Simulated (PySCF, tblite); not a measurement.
A complex of ammonium and acetonitrile

A gas-phase complex of ammonium and acetonitrile; charge +1, singlet. The structure comes from a short search (6 tight-binding starts) and was relaxed by PBE0-D3(BJ)/def2-SVPD; another way of binding may lie lower. No frequency run checks that it is a minimum.

| part | name | SMILES | atoms | charge | multiplicity |
| --- | --- | --- | --- | --- | --- |
| 1 | ammonium | [NH4+] | 1–5 | +1 | 1 |
| 2 | acetonitrile | CC#N | 6–11 | 0 | 1 |

Coordinates in Å:
```
N1     -0.154    0.792   -0.465
H2      0.789    0.601   -0.813
H3     -0.195    1.758   -0.130
H4     -0.396    0.112    0.345
H5     -0.822    0.678   -1.231
C6     -1.300   -2.394    3.596
C7     -0.989   -1.547    2.468
N8     -0.741   -0.867    1.569
H9     -2.207   -2.028    4.095
H10    -1.466   -3.425    3.253
H11    -0.464   -2.380    4.309
```

Contacts between parts, classed by geometry: H4···N8 1.605 Å (hydrogen bond, 179°).

Interaction energies are complex less parts, with the parts frozen as they stand in it; counterpoise-corrected, in kcal/mol (PySCF).

Question: Give the interaction energy at each level run.

Answer: 
```tsv
level	interaction	superposition error removed
wB97M-D3(BJ)/def2-TZVPD	-29.75	-0.10
PBE0-D3(BJ)/def2-TZVPD	-31.36	-0.11
RI-MP2/def2-TZVPD	-28.62	-0.74
```

Question: What holds them together? Decompose the wB97M-D3(BJ)/def2-TZVPD energy: frozen parts, their antisymmetrised product, then relaxation.

Answer: electrostatic -32.9, Pauli repulsion +27.1, orbital relaxation -22.9, dispersion correction -1.1 kcal/mol, which sum to the value before the counterpoise correction; the Pauli term holds the exchange-correlation of the frozen density too. Of the attraction, 58 % is electrostatic, 40 % is orbital relaxation, 2 % is dispersion correction.

The parts were also relaxed and run alone, at the levels used for the complex: shieldings by PBE0/pcSseg-2; core levels by delta-SCF with SCAN, pcX-2 on the ionised atom and pcseg-1 elsewhere, spin-free X2C.

Question: How do these values change when the complex forms?

Answer: 
```csv
property,alone,in the complex,change
N1–H4 bond (Å),1.027,1.085,+0.058
shielding of H4 (ppm),26.38,17.84,-8.54
shielding of N8 (ppm),-38.2,17.5,+55.7
shielding of N1 (ppm),234.6,227.8,-6.8
N1 1s core level (eV),417.00,414.05,-2.95
C7 1s core level (eV),292.66,297.47,+4.81
N8 1s core level (eV),405.35,409.87,+4.52
```

The core-hole states of C7, N8 are spin-contaminated (⟨S²⟩ 0.83, 0.81 against 0.75 for a pure doublet), so those values and differences from them are less sure.

Density functionals tend to overstate the lengthening and the red shift of so strongly bound an X–H bond.
